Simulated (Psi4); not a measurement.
# BSiH4 (SMILES B[SiH2]), run twice

Aim: a single-point energy of BSiH4 at U-wB97X-D3/def2-TZVPP (sfX2C, density fitting).

The calculation is run with Psi4 1.11.

5 further runs of the same task are left out: 5 set aside as unsound or not needed.

## 1. Starting point

BSiH4: 6 atoms, total charge 0, spin state doublet. SMILES: `B[SiH2]`. The shape is that of a GFN2-xTB optimisation.

Bond lengths: B1–Si2 1.878 Å, B1–H3 1.178 Å, B1–H4 1.178 Å, Si2–H5 1.473 Å, Si2–H6 1.473 Å. Angles: B1–Si2–H5 129.0°, B1–Si2–H6 128.8°, Si2–B1–H3 121.2°, Si2–B1–H4 121.3°, H5–Si2–H6 102.3°, H3–B1–H4 117.5°.

## 2. The input as first written

File bh4si.xyz:

```xyz
6
BH4Si
B     -0.003690    -1.037180     0.114670
Si     0.004430     0.829590    -0.091960
H     -0.730970    -1.564260     0.876300
H      0.717450    -1.725110    -0.512520
H      0.828120     1.658960    -0.988060
H     -0.815330     1.838000     0.601560
```

File run_ase.py:

```python
import numpy as np
from ase.calculators.psi4 import Psi4
from ase.io import read

mol = read('bh4si.xyz')
calc = Psi4(atoms=mol, method='wb97x-d3', basis='def2-TZVPP', memory='1600MB', num_threads=1, charge=0, multiplicity=2, label='calc', reference='uks')
calc.psi4.set_options({'scf_type': 'df', 'functional': 'b3lyp', 'relativistic': 'x2c'})
mol.calc = calc

print(f'energy: {mol.get_potential_energy():.6f} eV')
```

Launch:

```sh
$ python run_ase.py
```

stdout:

```text
Error: option FUNCTIONAL is not contained in the list of available options.

Error: option FUNCTIONAL is not contained in the list of available options.

Did you mean?

Did you mean?
```

Run time: 1 s. Hardware: 1 thread of Intel Xeon 6975P-C (Granite Rapids), shared host; peak memory 0.17 GiB.

## 3. What went wrong

The input was rejected.

The log says `Error: option FUNCTIONAL is not contained in the list of available options.`. What is wrong: the input text is malformed or holds a word that the program doesn't know.

## 4. The mended input

bh4si.xyz is that of step 2.

File run_ase.py:

```python
import numpy as np
from ase.calculators.psi4 import Psi4
from ase.io import read

mol = read('bh4si.xyz')
calc = Psi4(atoms=mol, method='wb97x-d3', basis='def2-TZVPP', memory='1600MB', num_threads=1, charge=0, multiplicity=2, label='bh4si', reference='uks')
calc.psi4.set_options({'scf_type': 'df', 'relativistic': 'x2c'})
mol.calc = calc

print(f'energy: {mol.get_potential_energy():.6f} eV')
```

Launch:

```sh
$ python run_ase.py
```

bh4si.dat:

```text
[...]
  Running in c1 symmetry.
[...]
  Nuclear repulsion =   42.606551184856968
[...]
  Multiplicity = 2
[...]
  Nalpha       = 12
  Nbeta        = 11
[...]
    Number of basis functions: 129
[...]
    WARNING: The X2C and Dirac Hamiltonians have substatially different eigenvalues!
             This is probably caused by the recontraction of the basis set.
[...]
   @DF-UKS iter   1:  -317.14622302451414   -6.59227e-01   2.84891e-03 DIIS/ADIIS
[...]
   @DF-UKS iter   9:  -317.21959480880662   -3.63698e-08   2.19034e-07 DIIS
[...]
   @S^2 Observed:                7.531390879E-01
[...]
    Orbital Energies [Eh]
    ---------------------
    Alpha Occupied:
       1A    -66.390564     2A     -6.848721     3A     -5.423264
       4A     -3.753984     5A     -3.746857     6A     -3.744347
       7A     -0.684180     8A     -0.583677     9A     -0.469761
      10A     -0.427906    11A     -0.420014    12A     -0.309756
    Alpha Virtual:
      13A      0.024431    14A      0.103158    15A      0.117487
      16A      0.121848    17A      0.146000    18A      0.176389
      19A      0.181820    20A      0.212064    21A      0.238175
      22A      0.253742    23A      0.254483    24A      0.267271
      25A      0.290189    26A      0.344668    27A      0.354259
[...]
  @DF-UKS Final Energy:  -317.21959480880662
   => Energetics <=
    Nuclear Repulsion Energy =             42.6065511848569685
    One-Electron Energy =                -521.5498791534334941
    Two-Electron Energy =                 180.6866169167956002
    DFT Exchange-Correlation Energy =     -18.9624690425114117
    Empirical Dispersion Energy =          -0.0004147145143088
    VV10 Nonlocal Energy =                  0.0000000000000000
    Total Energy =                       -317.2195948088066757
[...]
 Multipole Moments:
 ------------------------------------------------------------------------------------
     Multipole            Electronic (a.u.)      Nuclear  (a.u.)        Total (a.u.)
 ------------------------------------------------------------------------------------
 L = 1.  Multiply by 2.5417464519 to convert [e a0] to [Debye]
 Dipole X            :          0.0050906           -0.0024783            0.0026123
 Dipole Y            :         -0.0545203            0.4157054            0.3611852
 Dipole Z            :          0.0047206           -0.0453223           -0.0406017
 Magnitude           :                                                    0.3634694
[...]
```

Standard output:

```text
energy: -8631.984849 eV
```

It took 9.3 s on 1 thread of Intel Xeon 6975P-C (Granite Rapids), shared host; peak memory 0.74 GiB.

## 5. Outcome

At U-wB97X-D3/def2-TZVPP (sfX2C, density fitting):

```
                          quantity          value
                      total energy  -317.21959 Eh
                     dipole moment         0.92 D
HOMO energy (highest over α and β)       -8.43 eV
 LUMO energy (lowest over α and β)       -1.70 eV
                 dispersion energy   -1.09 kJ/mol
                              ⟨S²⟩          0.753
```
